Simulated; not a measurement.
Job for the program: U-B3LYP/cc-pVTZ on CH5N (SMILES CN), a point of a bond scan (R = 1.316 Å).

Input:
```yaml
crystal:
  periodic: [false, false, false]
  atoms:
    - {symbol: C, position_ang: [-0.70005941, 0.06748855, 0.07138632]}
    - {symbol: N, position_ang: [0.59308510, -0.03727685, -0.15026991]}
    - {symbol: H, position_ang: [-1.23298531, -0.63141399, -0.57539667]}
    - {symbol: H, position_ang: [-1.03026206, 1.07211150, -0.19787553]}
    - {symbol: H, position_ang: [-1.01405252, -0.12459213, 1.10674035]}
    - {symbol: H, position_ang: [0.92255991, -0.96671259, 0.08101797]}
    - {symbol: H, position_ang: [1.11035628, 0.61137925, 0.43074155]}
basis:
  gaussian:
    orbitals: cc-pVTZ
hamiltonian:
  xc: {name: B3LYP}
magnetization: {spin_polarized: true, initial_magnetization: 0}
```

It printed:

```
WARN dft: RAYON_NUM_THREADS=1 ignored (pool sized by the plan → 1); use --threads N
Functional definition: B3LYP
integrals: 0.03 GiB planned
639 factors; their error is unknown
mean field: 0.44 GiB planned
mean field evaluation 1: about -2600.5923 eV, gradient 4.6e1 eV
mean field evaluation 2: about -2591.4199 eV, gradient 6.3e1 eV
mean field evaluation 4: about -2609.1058 eV, gradient 2.4e0 eV
mean field evaluation 8: about -2609.1181 eV, gradient 1.8e-2 eV
mean field -2609.11806374 eV, -95.8833203186 hartree, gradient 8.2e-6 eV, S^2 0.000000; 0 other end points of the search recorded, 0 dependent functions left out
reference -2609.11826435 eV, -95.8833276910 hartree; 9, 9 occupied and 121, 121 virtual orbitals, 639 factors
Total energy: -2609.11826435 eV, -95.8833276910 hartree
```

Self-consistency was reached.

Cost: roughly 1.5 core-seconds.
